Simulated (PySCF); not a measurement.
# One shape, several levels: doublet CHN−

We compute a comparison of 6 runs (U-r2SCAN/aug-cc-pVTZ, UB3LYP/aug-cc-pVTZ, UBHLYP/aug-cc-pVTZ, UBLYP/aug-cc-pVTZ, UPBE/aug-cc-pVTZ, UCCSD(T)/aug-cc-pVTZ) of doublet CHN−. Input form: a Python script.

The results are computed with PySCF 2.14.0.

1 further run of the same task is left out (it didn't finish). Runs told in other sessions of the task aren't counted.

## (1) The structure to begin with

The species is CHN− (3 atoms), meant as a doublet with charge -1. As SMILES of the parent species, `[C-]#[NH+]`. Geometry: relaxed at GFN2-xTB. That shape belongs to the parent species and isn't relaxed for this state.

Bond lengths: C1–N2 1.158 Å, N2–H3 0.998 Å. Angles: C1–N2–H3 180.0°.

## (2) A single-point energy at U-r2SCAN/aug-cc-pVTZ (run 1)

run.py

```python
from pyscf import gto, dft

molecule = gto.Mole()
molecule.atom = '''
C     -1.174899     1.664943    -0.455178
N      0.057221    -0.080219     0.022242
H      1.117679    -1.584724     0.432936
'''
molecule.verbose = 3
molecule.unit = 'bohr'
molecule.max_memory = 1860
molecule.charge = -1
molecule.spin = 1
molecule.basis = 'aug-cc-pvtz'
molecule.build()

mf = dft.UKS(molecule)
mf.xc = 'r2scan'
mf.grids.level = 5
mf.conv_tol = 1e-10
mf.kernel()
if not mf.converged:
    mf = mf.newton().run(mf.mo_coeff, mf.mo_occ)

etot = mf.e_tot
print('E(%s) = %.9f' % ('R2SCAN', etot))
```

Started as:

```console
$ OMP_NUM_THREADS=1 python run.py
```

Log:

```text
WARN: HOMO -0.0490195797668321 >= LUMO -0.0490195797668338

converged SCF energy = -93.3650195777341  <S^2> = 0.75007734  2S+1 = 2.0000773
E(R2SCAN) = -93.365019578
```

It took 48 s on 1 thread of Arm Neoverse V2, shared host; peak memory 0.65 GiB.

## (3) The energy at UB3LYP/aug-cc-pVTZ (run 2)

input.xyz

```xyz
3

C     -0.621730     0.881050    -0.240870
N      0.030280    -0.042450     0.011770
H      0.591450    -0.838600     0.229100
```

run.py

```python
from pyscf import gto, dft

mol = gto.M(
    atom='input.xyz',
    max_memory=1860,
    basis='aug-cc-pvtz',
    spin=1,
    verbose=4,
    charge=-1,
)

ks = dft.UKS(mol, xc='b3lyp')
ks.grids.level = 5
ks.conv_tol = 1e-10
ks.kernel()
if not ks.converged:
    ks = ks.newton().run(ks.mo_coeff, ks.mo_occ)

etot = ks.e_tot
print('Final energy', etot)
```

Started as:

```console
$ OMP_NUM_THREADS=1 python run.py
```

Log:

```text
PySCF version 2.14.0

[INPUT] num. atoms = 3
[INPUT] num. electrons = 15
[INPUT] charge = -1
[INPUT] spin (= nelec alpha-beta = 2S) = 1
[INPUT] symmetry False subgroup None
[INPUT] Mole.unit = angstrom
[INPUT] Symbol           X                Y                Z      unit          X                Y                Z       unit  Magmom
[INPUT]  1 C     -0.621730000000   0.881050000000  -0.240870000000 AA   -1.174899423426   1.664943202048  -0.455178331624 Bohr   0.0
[INPUT]  2 N      0.030280000000  -0.042450000000   0.011770000000 AA    0.057220907052  -0.080218873988   0.022242076486 Bohr   0.0
[INPUT]  3 H      0.591450000000  -0.838600000000   0.229100000000 AA    1.117678516374  -1.584724328060   0.432936255138 Bohr   0.0

[... 39 lines left out ...]
[... the frontier-level lines of each cycle are left out ...]
[... 3 lines left out ...]
[... 54 lines left out ...]
converged SCF energy = -93.4279190871222  <S^2> = 0.75003902  2S+1 = 2.000039
Final energy -93.42791908712216
```

It took 20 s on 1 thread of Arm Neoverse V2, shared host; peak memory 0.6 GiB.

## (4) The energy at UBHLYP/aug-cc-pVTZ (run 3)

run.py

```python
from pyscf import gto, dft

mol = gto.Mole()
mol.atom = [
    ('C', (-0.621730, 0.881050, -0.240870)),
    ('N', (0.030280, -0.042450, 0.011770)),
    ('H', (0.591450, -0.838600, 0.229100)),
]
mol.verbose = 3
mol.max_memory = 1860
mol.spin = 1
mol.basis = 'aug-cc-pvtz'
mol.charge = -1
mol.build()

calc0 = dft.UKS(mol)
calc0.xc = 'bhandhlyp'
calc0.grids.level = 5
calc0.conv_tol = 1e-10
calc0.kernel()
if not calc0.converged:
    calc0 = calc0.newton().run(calc0.mo_coeff, calc0.mo_occ)

e_tot = calc0.e_tot
print('E = %.10f Eh' % e_tot)
```

Started as:

```console
$ OMP_NUM_THREADS=1 python run.py
```

Log:

```text
WARN: HOMO -0.00557689555288453 >= LUMO -0.00557689555288181

WARN: HOMO 0.119459821846121 >= LUMO 0.11844572652512

converged SCF energy = -93.3659569320918  <S^2> = 0.75005997  2S+1 = 2.00006
E = -93.3659569321 Eh
```

It took 20 s on 1 thread of Arm Neoverse V2, shared host; peak memory 0.6 GiB.

Runs 4 to 5 aren't shown in full; the table further down has their settings and results.

## (5) A single-point energy at UCCSD(T)/aug-cc-pVTZ (run 6)

job.py

```python
from pyscf import gto, scf, cc

mol = gto.M(
    atom='''
C     -1.174899     1.664943    -0.455178
N      0.057221    -0.080219     0.022242
H      1.117679    -1.584724     0.432936
''',
    max_memory=1860,
    charge=-1,
    verbose=3,
    basis='aug-cc-pvtz',
    spin=1,
    unit='bohr',
)

mf = scf.UHF(mol)
mf.conv_tol = 1e-10
mf.kernel()
if not mf.converged:
    mf = mf.newton().run(mf.mo_coeff, mf.mo_occ)

mycc = cc.CCSD(mf, frozen=2)
mycc.kernel()
e_t = mycc.ccsd_t()
energy = mycc.e_tot + e_t
print('E = %.10f Eh' % energy)
```

Started as:

```console
$ OMP_NUM_THREADS=1 python job.py
```

Log:

```text
converged SCF energy = -92.8731931269484  <S^2> = 0.75010173  2S+1 = 2.0001017
E(UCCSD) = -93.22243302107114  E_corr = -0.3492398941227572
UCCSD(T) correction = -0.018194750176178
E = -93.2406277712 Eh
```

Run time: 3 min. Hardware: 1 thread of Arm Neoverse V2, shared host; peak memory 1.6 GiB.

## (6) Overview of the runs

```
run                 level  integration grid  frozen core orbitals  energy (Eh)  HOMO energy (eV)  LUMO energy (eV)   ⟨S²⟩  wall time
  1  U-r2SCAN/aug-cc-pVTZ                 5                     –   -93.365020              1.74              2.09  0.750       48 s
  2    UB3LYP/aug-cc-pVTZ                 5                     –   -93.427919              1.51              2.81  0.750       20 s
  3    UBHLYP/aug-cc-pVTZ                 5                     –   -93.365957              1.20              3.23  0.750       20 s
  4     UBLYP/aug-cc-pVTZ                 5                     –   -93.401836              1.92              2.70  0.750       17 s
  5      UPBE/aug-cc-pVTZ                 5                     –   -93.310118              1.70              2.58  0.750       18 s
  6  UCCSD(T)/aug-cc-pVTZ                 –                     2   -93.240628              0.53              4.33  0.750      3 min
```

## (7) Summary of results

| quantity | value |
| --- | --- |
| run 6: total energy | -93.24063 Eh |
| run 6: HOMO energy (Hartree–Fock orbitals) (highest over α and β) | 0.53 eV |
| run 6: LUMO energy (Hartree–Fock orbitals) (lowest over α and β) | 4.33 eV |
| run 6: correlation energy (2 core orbitals frozen) | -367.4 mEh |
| run 6: (T) correction | -18.19 mEh |
| run 6: ⟨S²⟩ of the reference determinant | 0.750 |
| run 6: T1 diagnostic | 0.020 |

**Reading.** Totals of different functionals can't be ranked against each other. In all runs the HOMO lies above zero, from self-interaction, a short basis or an electron that isn't bound. All runs together took 5.1 min, the longest 3 min.
